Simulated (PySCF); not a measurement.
Species: C2H3N3.
Atom-mapped SMILES: `[cH:1]1[cH:2][nH:3][n:4][n:5]1` (hydrogens: H6 on C1; H7 on C2; H8 on N3)

Geometry (GFN2-xTB, Å), atoms numbered from 1 in this order:
```
atom  x, y, z in Å
C1    -1.0608    0.2335    0.0524
C2     0.2061    0.7053   -0.1970
N3     0.9945   -0.3788   -0.0150
N4     0.2565   -1.4325    0.3199
N5    -0.9654   -1.0747    0.3618
H6    -2.0027    0.7396    0.0291
H7     0.5844    1.6664   -0.4724
H8     1.9964   -0.4494   -0.1034
```

The closed-shell ground state was solved at several levels (PySCF, density fitting, gas phase, non-relativistic).

```
            level  basis functions  total energy (Eh)  HOMO (eV)  LUMO (eV)  gap (eV)  dipole (D)
      B3LYP/pcJ-1              165          -242.2285      -7.37      -0.30      7.07        4.44
wB97X-D/def2-SVPD              124          -241.9744      -9.64       1.64     11.28        4.50
    PBE0/pcSseg-1              100          -241.9245      -7.71      -0.07      7.64        4.46
```

**Question.** What might PBE0/def2-SVPD (124 basis functions) give for the same quantities?

**Answer.** Total energy -241.7899 Eh, HOMO -7.68 eV, LUMO -0.18 eV, gap 7.50 eV, dipole 4.42 D.

**Question.** Over all these levels, which gives the widest orbital gap and which the narrowest?

**Answer.** wB97X-D/def2-SVPD (range-separated hybrid) has the widest, 11.28 eV, and B3LYP/pcJ-1 (global hybrid, 20 % exact exchange) the narrowest, 7.07 eV. Functional and basis both differ between the two, so the spread mixes both effects.

**Question.** How far do the dipole and the HOMO energy spread over the levels?

**Answer.** The dipole runs from 4.42 to 4.50 D (mean 4.46 D) and the HOMO from -9.64 to -7.37 eV.

Note: wB97X-D ran without an empirical dispersion term, which enters the total energy and its gradient alone.

Wall time of the runs with 8 atoms in the input: PBE0/pcSseg-1 NMR shielding, 5.4 s; TDDFT PBE0/def2-SVPD, 6.6 s; TDDFT wB97X-D/def2-SVPD, 9.4 s; B3LYP/pcJ-1 indirect spin-spin coupling, 38 s. They ran on one thread of Arm Neoverse V1 or Arm Neoverse V2 (where recorded). The times give a sense of scale, and aren't a controlled comparison. Some hosts were shared with other jobs.
